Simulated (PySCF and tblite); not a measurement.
Values are calculated unless marked as measured or tabulated.
C₃H₈S, numbered as in [CH3:1][CH2:2][CH2:3][SH:4]. Conformers came from 90 starts (ETKDG and KDG, MMFF94s, GFN2-xTB); geometries are PBE0-D3(BJ)/def2-SVP. Weights use PBE0-D3(BJ)/6-31G* energies plus GFN2-xTB zero-point and thermal terms (modes under about 100 cm⁻¹ blended into free rotors). Symmetry numbers and mirror images are counted. Conformers within 3 kcal/mol (GFN2-xTB free energy) were kept, 4 at most. GIAO shieldings: PBE0/6-31G*. Shifts are against TMS (¹H), TMS (¹³C) at the same level. (PySCF 2.14, tblite 0.8.)

Torsions listed: C1–C2–C3–S4, C2–C3–S4–H4. Of a mirror pair one member is shown.

```json
{"conformer": "1", "shape": "177°, 62°", "point group": "C1", "mirror pair": "yes", "ΔE(DFT)": "0.00", "Δ(G−E) at 200 K": "0.00", "δ C2 (ppm)": "30.9"}
{"conformer": "2", "shape": "62°, 65°", "point group": "C1", "mirror pair": "yes", "ΔE(DFT)": "0.07", "Δ(G−E) at 200 K": "0.04", "δ C2 (ppm)": "26.9"}
{"conformer": "3", "shape": "65°, -73°", "point group": "C1", "mirror pair": "yes", "ΔE(DFT)": "0.16", "Δ(G−E) at 200 K": "0.03", "δ C2 (ppm)": "26.1"}
{"conformer": "4", "shape": "-64°, -177°", "point group": "C1", "mirror pair": "yes", "ΔE(DFT)": "1.02", "Δ(G−E) at 200 K": "-0.21", "δ C2 (ppm)": "22.6"}
```

Energies in kcal/mol; the thermal term leaves out symmetry numbers and mirror images.

Task: Work out the weights at 200 K and the ¹³C shift of C2 under fast exchange.

Result: RT = 0.397 kcal/mol. Each conformer gets RT ln(σ/g), with σ the rotational symmetry number and g = 2 for a mirror pair: 1: σ = 1, g = 2, G = 0.00 + 0.00 − 0.28 = -0.28, 0.00 above the lowest, exp(−ΔG/RT) = 1.000; 2: σ = 1, g = 2, G = 0.07 + 0.04 − 0.28 = -0.16, 0.11 above the lowest, exp(−ΔG/RT) = 0.752; 3: σ = 1, g = 2, G = 0.16 + 0.03 − 0.28 = -0.08, 0.19 above the lowest, exp(−ΔG/RT) = 0.613; 4: σ = 1, g = 2, G = 1.02 − 0.21 − 0.28 = 0.53, 0.81 above the lowest, exp(−ΔG/RT) = 0.130. The sum is 2.495, so the weights are 40.1, 30.2, 24.5, 5.2 %. The averaged shift is 28.1 ppm. At 298.15 K it is 27.7 ppm. At 298.15 K the leading conformer alone gives 30.9 ppm and bare DFT energies give 27.8 ppm.

The calculation behind this (12 atoms in its input) took 14 s on one thread of Arm Neoverse V1. The host was shared with other jobs, which can slow a run.
